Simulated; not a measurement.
**B (model structure, started from the trigonal Se type and relaxed to R-3m, No. 166, 3 atoms in the hexagonal cell): properties by level of theory**

| level (code) | lattice constant a (Å) | lattice parameter c (Å) |
|---|---|---|
| PBE | 2.379 | 3.904 |
| PBEsol | 2.364 | 3.902 |
| PBE-D3(BJ) | 2.354 | 3.886 |

The program's density-functional and Hartree–Fock values are scalar-relativistic unless marked +SOC, with PAW data made under PBE.

A model structure was made by putting elements into a prototype or built by hand; here the chains merged into a simple rhombohedral lattice with one atom per primitive cell. This is a hypothetical form of boron: it shares its space group with α-boron, but has none of its B₁₂ icosahedra.

The program is a code for electronic structure.
